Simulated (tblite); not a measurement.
Q: Write Cartesian coordinates for InChI=1S/C4H5S/c1-2-3-4-5/h2,4H,1H3 as optimised with GFN2-xTB. (Doublet state.)

A: 
```
atom  x, y, z in Å
C1    -1.5673   -0.2543   -0.3712
C2    -0.4675    0.5812    0.2131
C3     0.7924    0.2985    0.1478
C4     2.0626   -0.0375    0.1288
S5     2.8009   -0.9800    1.3660
H6    -2.2613   -0.5453    0.4161
H7    -2.1185    0.3243   -1.1115
H8    -1.1674   -1.1485   -0.8409
H9    -0.7852    1.4950    0.7034
H10    2.7202    0.2712   -0.6740
```

Orientation and origin are arbitrary. Atoms count from 1 in this order. The C–C distances run from 1.293 Å (C2=C3, drawn double) to 1.500 Å (C1–C2, drawn single), a spread of 0.207 Å. C4 (carbon bonded to C, S and H) is planar (angles 123.0°, 121.7° and 115.4°, sum 360.0°, 0.00 Å off the plane of its three neighbours). C2 (carbon bonded to 2 C and H) is planar (angles 125.0°, 119.5° and 115.5°, sum 360.0°, 0.01 Å off the plane of its three neighbours).

Bonds between heavy atoms (Å): C1–C2 1.500, C2=C3 1.293, C3–C4 1.314, C4=S5 1.722.

The geometry is computed with GFN2-xTB (gas phase). This method treats the open shell by occupation alone, without spin polarisation.

Point group: C1 (no symmetry element, even within 0.4 Å). Its GFN2-xTB frequencies are all real (lowest 100 cm⁻¹).

Wall time of the runs with 10 atoms in the input: GFN2-xTB harmonic vibrations run, 0.2 s; GFN2-xTB geometry optimisation, 0.37 s. They ran on one thread of Arm Neoverse V1. Each time covers all that its run computed. The hosts were shared, so the times are rough.
